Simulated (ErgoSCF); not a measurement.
# [AlH4]− (SMILES [AlH4-]) at HF/6-311G(d,p)

Aim: the vertical ionisation energy of [AlH4]− at HF/6-311G**, from 2 runs. 

The results are computed with ErgoSCF 3.8.

## Step 1: The molecule

[AlH4]− has 5 atoms, charge -1, and is taken as a singlet. As SMILES, `[AlH4-]`. Geometry: a GFN2-xTB relaxation, a rough one for these elements and not checked as a minimum.

Bond lengths: Al1–H2 1.628 Å, Al1–H3 1.628 Å, Al1–H4 1.628 Å, Al1–H5 1.627 Å. Angles: H2–Al1–H3 109.4°, H2–Al1–H4 109.5°, H2–Al1–H5 109.4°, H3–Al1–H4 109.5°, H3–Al1–H5 109.4°, H4–Al1–H5 109.6°.

## Step 2: The energy at HF/6-311G(d,p)

geom.xyz

```xyz
5

Al    -0.000020     0.000060    -0.001080
H      1.443510    -0.504270     0.556410
H     -1.182970    -0.604500     0.939130
H     -0.203840    -0.517130    -1.530710
H     -0.056670     1.625850     0.036250
```

The run is started by

```console
$ ergo -m geom.xyz -e 'set_nthreads(1)' -e 'tmpdir = "."' -e 'scf.max_number_of_iterations = 150' -e 'charge = -1' -e 'scf.output_mulliken_pop = 1' -e 'basis = "6-311Gss"' -e 'spin_polarization = 0' -e 'run "HF"'
```

Standard output (excerpt; [...] marks lines left out):

```text
[...]
INSC SCF_general constructor, number of basis functions: 50
[...]
INSC Energy   1 =       -105.29771203614
[...]
INDE PURIFICATION CONVERGED after 35 iterations
[...]
INDE PURIFICATION CONVERGED after 48 iterations
[...]
INDE PURIFICATION CONVERGED after 39 iterations
[...]
INDE PURIFICATION CONVERGED after 39 iterations
[...]
INDE E(LUMO) - E(HOMO) <=          0.48648573405 =         13.23795127576 eV
[...]
INSC Energy  11 =       -244.24068528358  ( diff     -0.000000000044849 )
[...]
RESC CONVERGED after  11 iterations.
RESC FINAL ENERGY:       -244.24068528358
[...]
INSC SCF: dipole_moment_x [atomic units] =      -0.00007862
INSC SCF: dipole_moment_y [atomic units] =       0.00031195
INSC SCF: dipole_moment_z [atomic units] =      -0.00293811
[...]
```

It took 2.9 s on 1 thread of Arm Neoverse V2, shared host.

## Step 3: Doublet neutral AlH4

mol.xyz

```xyz
5
AlH4
Al    -0.000020     0.000060    -0.001080
H      1.443510    -0.504270     0.556410
H     -1.182970    -0.604500     0.939130
H     -0.203840    -0.517130    -1.530710
H     -0.056670     1.625850     0.036250
```

The run is started by

```console
$ ergo -m mol.xyz -e 'set_nthreads("env")' -e 'spin_polarization = 1' -e 'basis = "6-311Gss"' -e 'tmpdir = "."' -e 'scf.output_mulliken_pop = 1' -e 'charge = 0' -e 'scf.max_number_of_iterations = 150' -e 'run "HF"'
```

Standard output:

```text
[...]
INSC SCF_general constructor, number of basis functions: 50
[...]
INSC Energy   1 =       -101.59060142807
[...]
INDE PURIFICATION CONVERGED after 35 iterations
[...]
INDE PURIFICATION CONVERGED after 86 iterations
[...]
INDE PURIFICATION CONVERGED after 41 iterations
[...]
INDE E(LUMO) - E(HOMO) <=          0.29456582074 =          8.01554436121 eV
[...]
INSC Energy  85 =       -244.09124976308  ( diff     -0.000000000022908 )
[...]
RESC CONVERGED after  85 iterations.
RESC FINAL ENERGY:       -244.09124976308
RESC FINAL <S2> =          0.76099949304
[...]
INSC SCF: dipole_moment_x [atomic units] =      -0.04793977
INSC SCF: dipole_moment_y [atomic units] =       1.38051721
INSC SCF: dipole_moment_z [atomic units] =       0.02917184
[...]
```

Wall time 32 s (1 thread of Arm Neoverse V2, shared host).

## Step 4: Results

Level: HF/6-311G**.

| quantity | value |
| --- | --- |
| singlet [AlH4]−: total energy | -244.24069 Eh |
| doublet neutral AlH4: total energy | -244.09125 Eh |
| doublet neutral AlH4: dipole moment | 3.51 D |
| doublet neutral AlH4: ⟨S²⟩ | 0.761 |
| vertical ionisation energy (to the doublet neutral) | 4.066 eV |

**Reading.** The vertical ionisation energy comes to 4.07 eV (392 kJ/mol). Mulliken charges (doublet neutral AlH4) run from -0.25 on H4 to +0.59 on Al1; they depend strongly on the basis.
